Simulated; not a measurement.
# BH3O (charge -1): ladder of methods at one geometry from a Python script

A script is to give a ladder of methods at one geometry; the system is BH3O (charge -1). SMILES: [BH2-]O.

Program: an electronic-structure code through its Python package. The levels of theory stand in the script. These are calculated values, not measurements.

## Step 1: The system

Bond lengths: B1–O2 1.470 Å, B1–H3 1.191 Å, B1–H4 1.191 Å, O2–H5 0.990 Å. Angles: B1–O2–H5 104.5°, O2–B1–H3 109.5°, O2–B1–H4 109.5°, H3–B1–H4 109.5°.

The script holds or builds the structure itself.

## Step 2: The code

The input, methods.py:

```python
"""BH3O(-) at several levels of theory."""

from dataclasses import dataclass

import dft as az


@dataclass
class Options:
    basis: str = "def2-SVP"
    net_charge: int = -1


opts = Options()


def main() -> None:
    geometry_ang = [
        ("B", [-0.3836, 0.1954, 0.2118]),
        ("O", [0.849, -0.3524, -0.3714]),
        ("H", [-1.0636, -0.6965, 0.6132]),
        ("H", [-0.9796, 0.8053, -0.6198]),
        ("H", [1.5778, 0.0482, 0.1662]),
    ]
    geometry = az.Crystal.molecule()
    for symbol, xyz in geometry_ang:
        geometry = geometry.atom(symbol, xyz)

    model = (
        geometry.calculation()
        .basis(gaussian=opts.basis)
        .charge(opts.net_charge)
        .spin("collinear", total=1)
    )

    methods = ["mp2", "ccsd", "ccsd_t"]
    reports = [model.correlation(m).run().report for m in methods]
    print(f"Hartree-Fock reference {reports[0]['reference_energy_ev'] / 27.211386246:.6f} Ha")
    best = reports[-1]["free_energy_ev"] - reports[-1]["reference_energy_ev"]
    for method, each in zip(methods, reports):
        gained = each["free_energy_ev"] - each["reference_energy_ev"]
        print(f"{method:8s} total {each['free_energy_ev'] / 27.211386246:.6f} Ha  correlation {gained:9.4f} eV  ({100 * gained / best:.1f} % of the last)")


if __name__ == "__main__":
    main()
```

## Step 3: What the engine is handed

The package turns the script's settings into the engine's input (first run):

```yaml
crystal:
  periodic: [false, false, false]
  atoms:
    - { symbol: B, position_ang: [-0.3836, 0.1954, 0.2118] }
    - { symbol: O, position_ang: [0.849, -0.3524, -0.3714] }
    - { symbol: H, position_ang: [-1.0636, -0.6965, 0.6132] }
    - { symbol: H, position_ang: [-0.9796, 0.8053, -0.6198] }
    - { symbol: H, position_ang: [1.5778, 0.0482, 0.1662] }
basis:
  gaussian:
    orbitals: def2-SVP
magnetization:
  spin_polarized: true
  initial_magnetization: 1.0
total_charge: -1.0
correlation:
  method: mp2
```

## Step 4: Running it

Launch:

```bash
> python methods.py
```

Standard output:

```text
Hartree-Fock reference -101.153178 Ha
mp2      total -101.441193 Ha  correlation   -7.8373 eV  (91.0 % of the last)
ccsd     total -101.463486 Ha  correlation   -8.4439 eV  (98.0 % of the last)
ccsd_t   total -101.469740 Ha  correlation   -8.6141 eV  (100.0 % of the last)
```

It took 1.8 s on 1 thread of Arm Neoverse V2, shared host; peak memory 0.18 GiB.

## Step 5: What changed from run to run

The engine's inputs for the other runs:

Run 2, against run 1:

```diff
@@ -17 +17 @@
-  method: mp2
+  method: ccsd
```

Run 3, against run 1:

```diff
@@ -17 +17 @@
-  method: mp2
+  method: ccsd_t
```

## Step 6: Run by run

The 3 runs, in the order started:

| run | method | energy (eV) | <S²> | iterations in all | CPU time (s) |
| --- | --- | --- | --- | --- | --- |
| 1 | mp2 | -2760.3555 | 0.75 | 16 | 0.14 |
| 2 | ccsd | -2760.9621 | 0.75 | 24 | 0.57 |
| 3 | ccsd_t | -2761.1323 | 0.75 | 24 | 0.74 |

Correlation energies (total less mean field):

| method | correlation (eV) | share of the last | miss against the last (eV) | CPU time (s) |
| --- | --- | --- | --- | --- |
| mp2 | -7.837 | 91.0 % | +0.777 | 0.14 |
| ccsd | -8.444 | 98.0 % | +0.170 | 0.57 |
| ccsd_t | -8.614 | 100.0 % | +0.000 | 0.74 |

## Step 7: Results

| quantity | value |
| --- | --- |
| runs compared | 3 |
| correlation energy, last run | -8.614 eV |

In words: mp2 catches 91 % of the correlation energy of ccsd_t. The geometry is a force-field or estimated start, not a minimum of this method, and the basis set is short of its limit. A lower total doesn't mark the better method: functionals have no common bound, and MP2 and coupled cluster aren't variational. The run takes the species as open-shell (spin multiplicity 2), which needn't be its ground state. Inner cores stay frozen, so this is valence correlation. Anions want diffuse functions, which this basis lacks.
